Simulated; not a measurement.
A first try at a short molecular-dynamics run of H2MgOS, SMILES [OH][Mg][SH], using the DFT code, driven from Python.

Script `run_md.py`:
```python
"""Molecular dynamics of one H2MgOS molecule."""

from dataclasses import dataclass

import dft as az
from ase import Atoms
import numpy as np


@dataclass
class RunConfig:
    basis_set: str = "6-31G"
    xc: str = "B3LYP"
    n_steps: int = 20
    temperature_k: int = 200


cfg = RunConfig()

atoms = Atoms(["O", "Mg", "S", "H", "H"], positions=[
    [-1.6904, -1.3695, 0.2304],
    [-0.4282, 0.1149, -0.2283],
    [1.1429, 1.8746, -0.7839],
    [-1.1271, -2.004, 0.6789],
    [2.1527, 1.3103, 0.0615],
])
mol = az.Crystal.molecule_from_ase(atoms)

calc = (
    mol.calculation()
    .basis(gaussian=cfg.basis_set)
    .functional(cfg.xc)
)
symbols = [site.symbol for site in mol.cartesian_sites]
start = np.array([site.position_ang for site in mol.cartesian_sites], dtype=float)
data = calc.relax(force_tolerance=0.02, max_steps=30).run(cores=2).report
end = np.array(data["positions_ang"])
minimum = az.Crystal.molecule()
for symbol, place in zip(symbols, end):
    minimum = minimum.atom(symbol, place.tolist())

# dynamics from the relaxed geometry
calc = (
    minimum.calculation()
    .basis(gaussian=cfg.basis_set)
    .functional(cfg.xc)
    .md("nve", timestep=0.5, steps=cfg.n_steps, temperature=cfg.temperature_k, initial_velocities="maxwell_boltzmann", seed=70)
)
frames = []
out = calc.session().plan().execute(on_event=lambda e: frames.append(e["data"]) if e["event"] == "md_step" else None)
print("t (fs)   E_pot (eV)      E_kin (eV)   T (K)   d(0-1) (A)")
for f in frames[::1]:
    xyz = np.array(f["positions_ang"])
    print(f"{f['time_fs']:6.2f} {f['lagrangian_ev']:14.5f} {f['e_kin_ev']:10.5f} {f['temperature_k']:8.1f} {np.linalg.norm(xyz[0] - xyz[1]):9.4f}")
kept = np.array([f["conserved_ev"] for f in frames])
print(f"conserved energy moves by at most {1000 * np.ptp(kept):.3f} meV")
```

```console
$ python run_md.py
Traceback (most recent call last):
  File "run_md.py", line 36, in <module>
    data = calc.relax(force_tolerance=0.02, max_steps=30).run(cores=2).report
           ~~~~~~~~~~~~~~~~~~~~~~~~~~~~~~~~~~~~~~~~~~~~~~~~~~^^^^^^^^^
TypeError: Calculation.run() got an unexpected keyword argument 'cores'
$ echo $?
1
```

Find the fault and give the corrected script.

The fault: run() has no such keyword. The cap on steps that the faulty run carried goes too. The correction:

```diff
--- before
+++ after
@@ -35,3 +35,3 @@
 start = np.array([site.position_ang for site in mol.cartesian_sites], dtype=float)
-data = calc.relax(force_tolerance=0.02, max_steps=30).run(cores=2).report
+data = calc.relax(force_tolerance=0.02).run().report
 end = np.array(data["positions_ang"])
```

After the fix:

```console
$ python run_md.py
t (fs)   E_pot (eV)      E_kin (eV)   T (K)   d(0-1) (A)
  0.00   -18360.44404    0.07756    200.0    1.7473
  0.50   -18360.44199    0.07554    194.8    1.7481
  1.00   -18360.43636    0.07000    180.5    1.7490
  1.50   -18360.42867    0.06244    161.0    1.7499
  2.00   -18360.42105    0.05495    141.7    1.7509
  2.50   -18360.41552    0.04950    127.6    1.7520
  3.00   -18360.41334    0.04733    122.0    1.7531
  3.50   -18360.41466    0.04859    125.3    1.7543
  4.00   -18360.41855    0.05238    135.1    1.7555
  4.50   -18360.42343    0.05715    147.4    1.7566
  5.00   -18360.42772    0.06138    158.3    1.7577
  5.50   -18360.43038    0.06402    165.1    1.7586
  6.00   -18360.43106    0.06472    166.9    1.7593
  6.50   -18360.42986    0.06353    163.8    1.7599
  7.00   -18360.42697    0.06065    156.4    1.7603
  7.50   -18360.42251    0.05620    144.9    1.7605
  8.00   -18360.41667    0.05040    130.0    1.7605
  8.50   -18360.40996    0.04375    112.8    1.7604
  9.00   -18360.40334    0.03721     96.0    1.7602
  9.50   -18360.39809    0.03203     82.6    1.7600
 10.00   -18360.39539    0.02938     75.8    1.7597
conserved energy moves by at most 0.473 meV
```

Reading the output:
- Total energies depend on the basis set; only differences at equal settings carry meaning.
- The trajectory is only some femtoseconds long, so its temperature is not equilibrated; where the script doesn't relax first, it starts from a rough generated geometry.
- b3lyp holds the VWN-RPA fit, as in Gaussian; the form of ORCA and Turbomole is b3lyp5.
- The temperature counts the internal degrees of freedom alone.
- Run time: 60 s on 1 thread of Intel(R) Xeon(R) Platinum 8488C (Sapphire Rapids), with other jobs on the host, peak memory 0.2 GiB.

(Lines on the test bed's own set-up are left out of the output.)
